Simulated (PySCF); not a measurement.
Level of theory: PBE-D3(BJ)/def2-TZVP // B3LYP-D3(BJ)/def2-TZVP in PySCF 2.14.0. All species are isolated molecules in the gas phase. One relaxed conformer stands for a flexible species; it need not be the lowest. 

Reference species (SMILES): `O=C(C)C` (neutral, multiplicity 1).

```json
{
 "HOMO–LUMO gap": "4.07 eV",
 "HOMO": "-5.60 eV"
}
```

Changed species: `C=CCO` (C–C–C–O torsion -128°, C–C–O–H torsion -169°).

Predict the effect on the HOMO–LUMO gap and HOMO.

the HOMO–LUMO gap goes up by 1.06 eV, to 5.13 eV; the HOMO falls by 0.53 eV, to -6.13 eV.
